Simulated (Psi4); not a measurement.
**CNO (nco radical) at UMP2/cc-pVDZ-F12 (density fitting, density fitting for correlation, sweep point 1)**

Aim: the vertical doublet–quartet gap of CNO (nco radical) at UMP2/cc-pVDZ-F12 (density fitting, density fitting for correlation, sweep point 1), from 2 runs. The job is set up through a Python script.

The calculation is run with Psi4 1.11.

## 1. Starting point

CNO has 3 atoms, charge 0, and is taken as a doublet. As SMILES, `[N]=C=O`. The coordinates come from a PBE0-D4/def2-TZVP relaxation.

Bond lengths: N1–C2 1.222 Å, C2–O3 1.171 Å. Angles: N1–C2–O3 180.0°.

## 2. The energy at UMP2/cc-pVDZ-F12 (density fitting, density fitting for correlation, sweep point 1)

File run.py:

```python
import psi4

psi4.set_memory(1600000000)
psi4.set_num_threads(1)
psi4.set_output_file('cno.out', False)

mol = psi4.geometry("""
0 2
N      0.968200     0.423100     0.579200
C     -0.013800    -0.006000    -0.008300
O     -0.954400    -0.417100    -0.571000
symmetry c1
""")

psi4.set_options({
    'basis': 'cc-pVDZ-F12',
    'reference': 'uhf',
    'puream': True,
    'scf_type': 'df',
    'num_frozen_docc': 3,
    'maxiter': 150,
})

E = psi4.energy('mp2')
print(f'mp2 energy: {E:.10f} Eh')
for k, v in sorted(psi4.core.scalar_variables().items()):
    print(f'{k:45s} {v:18.10f}')
```

Launch:

```
$ python run.py
```

cno.out:

```text
Psi4 1.11 release

   => Loading Basis Set <=

    Name: CC-PVDZ-F12
    Role: ORBITAL
    Keyword: BASIS

         ---------------------------------------------------------
                                   SCF
                              UHF Reference
                        1 Threads,   1525 MiB Core
         ---------------------------------------------------------

  ==> Geometry <==

    Molecular point group: c1
    Full point group: C1

    Geometry (in Angstrom), charge = 0, multiplicity = 2:

[... 94 lines left out ...]
   @DF-UHF iter   2:  -167.16270200889861   -4.12055e-02   2.51154e-03 ADIIS/DIIS
[... 4 lines left out ...]
   @DF-UHF iter   7:  -167.18590336698512   -2.62471e-04   5.86524e-05 DIIS
[... 4 lines left out ...]
   @DF-UHF iter  12:  -167.18612370678292   -3.89687e-08   4.83953e-07 DIIS
[... 4 lines left out ...]
   @DF-UHF iter  17:  -167.18612371490678   -2.47553e-11   9.17093e-09 DIIS
[... 7 lines left out ...]
   @S   Expected:                5.000000000E-01
[... 48 lines left out ...]
    One-Electron Energy =                -330.8182186677213394
[... 27 lines left out ...]
 Dipole Z            :         -0.2928943           -0.0091017           -0.3019960
[... 31 lines left out ...]
	-----------------------------------------------------------
	 ==================> DF-MP2 Energies <====================
	-----------------------------------------------------------
	 Reference Energy          =    -167.1861237149067847 [Eh]
	 Singles Energy            =      -0.0000000000000000 [Eh]
	 Same-Spin Energy          =      -0.1314394618757561 [Eh]
	 Opposite-Spin Energy      =      -0.3512475911194346 [Eh]
	 Correlation Energy        =      -0.4826870529951908 [Eh]
	 Total Energy              =    -167.6688107679019879 [Eh]
	-----------------------------------------------------------
	 ================> DF-SCS-MP2 Energies <==================
	-----------------------------------------------------------
	 SCS Same-Spin Scale       =       0.3333333333333333 [-]
	 SCS Opposite-Spin Scale   =       1.2000000000000000 [-]
	 SCS Same-Spin Energy      =      -0.0438131539585854 [Eh]
	 SCS Opposite-Spin Energy  =      -0.4214971093433215 [Eh]
	 SCS Correlation Energy    =      -0.4653102633019069 [Eh]
	 SCS Total Energy          =    -167.6514339782087006 [Eh]
	-----------------------------------------------------------

	total time  =          0 seconds =       0.00 minutes
```

The script printed:

```text
mp2 energy: -167.6688107679 Eh
CURRENT CORRELATION ENERGY                         -0.4826870530
CURRENT ENERGY                                   -167.6688107679
CURRENT REFERENCE ENERGY                         -167.1861237149
CUSTOM SCS-MP2 CORRELATION ENERGY                  -0.4653102633
CUSTOM SCS-MP2 TOTAL ENERGY                      -167.6514339782
DD SOLVATION ENERGY                                 0.0000000000
HF KINETIC ENERGY                                 166.9708638857
HF POTENTIAL ENERGY                              -334.1569876006
HF TOTAL ENERGY                                  -167.1861237149
HF VIRIAL RATIO                                     2.0012892059
MP2 CORRELATION ENERGY                             -0.4826870530
MP2 DOUBLES ENERGY                                 -0.4826870530
MP2 OPPOSITE-SPIN CORRELATION ENERGY               -0.3512475911
MP2 SAME-SPIN CORRELATION ENERGY                   -0.1314394619
MP2 SINGLES ENERGY                                 -0.0000000000
MP2 TOTAL ENERGY                                 -167.6688107679
NUCLEAR REPULSION ENERGY                           52.2688804561
ONE-ELECTRON ENERGY                              -330.8182186677
PCM POLARIZATION ENERGY                             0.0000000000
PE ENERGY                                           0.0000000000
SCF ITERATION ENERGY                             -167.1861237149
SCF ITERATIONS                                     17.0000000000
SCF TOTAL ENERGY                                 -167.1861237149
SCS-MP2 CORRELATION ENERGY                         -0.4653102633
SCS-MP2 TOTAL ENERGY                             -167.6514339782
TWO-ELECTRON ENERGY                               111.3632144967
```

It took 2.1 s on 1 thread of Intel Xeon Platinum 8375C at 2.90GHz (Ice Lake), shared host; peak memory 0.23 GiB.

## 3. The quartet, same level

File run.py:

```python
import psi4

psi4.set_memory('1600 MB')
psi4.set_num_threads(1)
psi4.core.set_output_file('psi4.out', False)

molecule = psi4.geometry("""
0 4
N      0.968200     0.423100     0.579200
C     -0.013800    -0.006000    -0.008300
O     -0.954400    -0.417100    -0.571000
symmetry c1
""")

psi4.set_options({
    'basis': 'cc-pVDZ-F12',
    'reference': 'uhf',
    'puream': True,
    'scf_type': 'df',
    'num_frozen_docc': 3,
    'maxiter': 150,
})

e, wfn = psi4.energy("mp2", return_wfn=True)
print(f'mp2 energy: {e:.10f} Eh')
```

Launch:

```
$ python run.py
```

psi4.out:

```text
=> Loading Basis Set <=

    Name: CC-PVDZ-F12
    Role: ORBITAL
    Keyword: BASIS

         ---------------------------------------------------------
                                   SCF
                              UHF Reference
                        1 Threads,   1525 MiB Core
         ---------------------------------------------------------

  ==> Geometry <==

    Molecular point group: c1
    Full point group: C1

    Geometry (in Angstrom), charge = 0, multiplicity = 4:

[... 94 lines left out ...]
   @DF-UHF iter   2:  -166.95419180697093   -4.49801e-02   1.62325e-03 ADIIS/DIIS
[... 4 lines left out ...]
   @DF-UHF iter   7:  -166.97147370166181   -1.36329e-04   5.03902e-05 DIIS
[... 4 lines left out ...]
   @DF-UHF iter  12:  -166.97177849349742   -7.00646e-07   2.60335e-06 DIIS
[... 4 lines left out ...]
   @DF-UHF iter  17:  -166.97177868418123   -1.45235e-11   8.13430e-09 DIIS
[... 7 lines left out ...]
   @S   Expected:                1.500000000E+00
[... 46 lines left out ...]
    One-Electron Energy =                -330.8484111310669959
[... 27 lines left out ...]
 Dipole Z            :          0.2442295           -0.0091017            0.2351279
[... 31 lines left out ...]
	-----------------------------------------------------------
	 ==================> DF-MP2 Energies <====================
	-----------------------------------------------------------
	 Reference Energy          =    -166.9717786841812313 [Eh]
	 Singles Energy            =      -0.0000000000000000 [Eh]
	 Same-Spin Energy          =      -0.1238473587762806 [Eh]
	 Opposite-Spin Energy      =      -0.3146125456463643 [Eh]
	 Correlation Energy        =      -0.4384599044226449 [Eh]
	 Total Energy              =    -167.4102385886038746 [Eh]
	-----------------------------------------------------------
	 ================> DF-SCS-MP2 Energies <==================
	-----------------------------------------------------------
	 SCS Same-Spin Scale       =       0.3333333333333333 [-]
	 SCS Opposite-Spin Scale   =       1.2000000000000000 [-]
	 SCS Same-Spin Energy      =      -0.0412824529254269 [Eh]
	 SCS Opposite-Spin Energy  =      -0.3775350547756371 [Eh]
	 SCS Correlation Energy    =      -0.4188175077010640 [Eh]
	 SCS Total Energy          =    -167.3905961918822811 [Eh]
	-----------------------------------------------------------

	total time  =          0 seconds =       0.00 minutes
```

Standard output:

```text
mp2 energy: -167.4102385886 Eh
```

Run time: 2.1 s. Hardware: 1 thread of Intel Xeon Platinum 8375C at 2.90GHz (Ice Lake), shared host; peak memory 0.23 GiB.

## 4. Outcome

At UMP2/cc-pVDZ-F12 (density fitting, density fitting for correlation, sweep point 1), 3 core orbitals frozen:

| quantity | value |
| --- | --- |
| doublet: total energy | -167.66881 Eh |
| doublet: HOMO energy (Hartree–Fock orbitals) (highest over α and β) | -12.31 eV |
| doublet: LUMO energy (Hartree–Fock orbitals) (lowest over α and β) | -0.61 eV |
| doublet: correlation energy (3 core orbitals frozen) | -482.7 mEh |
| doublet: ⟨S²⟩ | 0.840 |
| quartet: total energy | -167.41024 Eh |
| quartet: HOMO energy (Hartree–Fock orbitals) (highest over α and β) | -6.29 eV |
| quartet: LUMO energy (Hartree–Fock orbitals) (lowest over α and β) | -0.57 eV |
| quartet: correlation energy (3 core orbitals frozen) | -438.5 mEh |
| quartet: ⟨S²⟩ | 3.852 |
| vertical energy of the quartet above the doublet | 7.036 eV |

**Reading.** At this shape the quartet lies 7.04 eV (679 kJ/mol) above the doublet. ⟨S²⟩ (quartet) is 3.85 where a pure quartet has 3.75: the reference is spin-contaminated.
